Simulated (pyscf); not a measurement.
Optimised with ωB97X-D3(BJ)/def2-SVP in PySCF.

Problem. Estimate the classical barrier height and the reaction energy of `[CH3][O]` [doublet] + `[OH][OH]` → `[CH3][O][OH]` + `[OH]` [doublet] at ωB97M-D3(BJ)/def2-TZVP. The step runs on the doublet surface, breaks O–O and forms O–O; take the separated reactants as zero.

Solution. ΔE‡ = 106.3 kJ/mol, ΔE = +30.6 kJ/mol. Zero-point energy shifts the barrier by +4.3 kJ/mol. It is a substitution at O, with an imaginary mode of 976i cm⁻¹. On the reactant side the descent ends in a complex (not fully relaxed), 26.6 kJ/mol under the separated species and 134.5 kJ/mol under the saddle at ωB97X-D3(BJ)/def2-TZVP. On the product side the descent ends in a complex (not fully relaxed), 17.2 kJ/mol under the separated species and 94.2 kJ/mol under the saddle at ωB97X-D3(BJ)/def2-TZVP. H₃C–O• lies 29.4 kJ/mol over its isomer •H₂C–OH, and others may lie lower still (electronic energy, ωB97M-D3(BJ)). H₃C–O–OH lies 266.1 kJ/mol over its isomer HO–CH₂–OH, and others may lie lower still (electronic energy, ωB97M-D3(BJ)). One saddle was located; it need not be the lowest between these sides. The angle at the attacked O is 155°. An unrestricted DFT solution here is markedly spin-contaminated. Left out: the spin-orbit lowering of OH.
